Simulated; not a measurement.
System: C2H10NSi2 (charge 0, doublet). It need not be the lowest isomer of its formula. SMILES: [SiH](C)(N[SiH2])C
Structure (B3LYP-D3(BJ)/def2-TZVP minimum search):
```xyz
15

Si    -0.7916    -0.1688    -0.2132
C     -1.8273     1.1637    -1.0226
C     -1.6777    -0.8516     1.2872
N      0.7741     0.4697     0.2155
Si     2.3364    -0.1972    -0.1154
H     -0.5246    -1.2709    -1.1698
H     -2.8102     0.7786    -1.3037
H     -1.3424     1.5469    -1.9221
H     -1.9866     2.0037    -0.3411
H     -2.6419    -1.2856     1.0110
H     -1.0811    -1.6287     1.7686
H     -1.8632    -0.0663     2.0243
H      0.7787     1.3923     0.6311
H      3.2644     0.1712     0.9953
H      2.1903    -1.6774    -0.1892
```
Charge 0, spin multiplicity 2.


Quantity: enthalpy of formation at 298 K (from the atomisation energy, B3LYP-D3(BJ)/def2-TZVP harmonic zero-point and thermal terms from the program, and the atoms' enthalpies of formation in the G2/97 table, which holds older values for B and Si; no spin-orbit terms, and no core term in the frozen-core levels), in kJ/mol. Correlated levels leave the core frozen unless marked. Open shells are spin-unrestricted. Spin-orbit coupling is left out. No relativistic terms. The coupled-cluster limit lacks core correlation, which all-electron functionals hold. CBS marks a two-point X^-3 extrapolation of the correlation energy; Hartree-Fock from the larger set.

```csv
level,program,enthalpy of formation at 298 K (kJ/mol)
B3LYP-D3(BJ)/def2-TZVPD,unnamed code + dftd3,-60.7
BHLYP-D4/def2-TZVPD,unnamed code + dftd4,40.8
B2PLYP/def2-TZVPD,unnamed code,36.4
MP2/6-31G,unnamed code,933.4
SCS-MP2/STO-3G,unnamed code,-282.2
```

Task: Predict the CCSD(T)/CBS(cc-pV(T+d)Z,cc-pV(Q+d)Z) result.

Result: -45.8 kJ/mol
